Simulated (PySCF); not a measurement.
Cost against size for one kind of job: GIAO PBE0/pcSseg-1 NMR shielding, non-relativistic, gas phase in PySCF; work: shieldings, charges and field gradients. Hardware: Arm Neoverse V1, one thread (shared host). The host was shared with other jobs, so the times are rough.

```
                species (SMILES)  atoms  electrons  basis functions  SCF cycles  wall time
                      [NH3+][O-]      5         18               49          13      1.6 s
                       C#CC#CC#C      8         38              112          14      6.7 s
                 Fc1cc(F)cc(F)c1     12         66              168          13          ?
                     COCc1ccccc1     19         66              203          14       34 s
    N#C[C@@H]1C[C@@H]2CC[C@H]1C2     20         66              208          14       39 s
                     CCCc1ccccn1     20         66              208          14       37 s
[SiH3][Si]([SiH3])([SiH3])C1CCC1     24         96              244          13          ?
```

Estimate the withheld figures.

`Fc1cc(F)cc(F)c1`: 17 s; `[SiH3][Si]([SiH3])([SiH3])C1CCC1`: 54 s.

With all rows, how does the wall time grow with the number of basis functions N?

A straight line through log(time) against log(N) has slope 2.2 between N = 49 and 244, and the rows scatter about it by a factor of about 1.2 (standard error of the fit). This is a fit to these rows, whose iteration counts differ, not the method's formal scaling.

Which species took longest, and how many times the shortest run?

`[SiH3][Si]([SiH3])([SiH3])C1CCC1`, at 54 s: about 34 times the shortest (1.6 s).
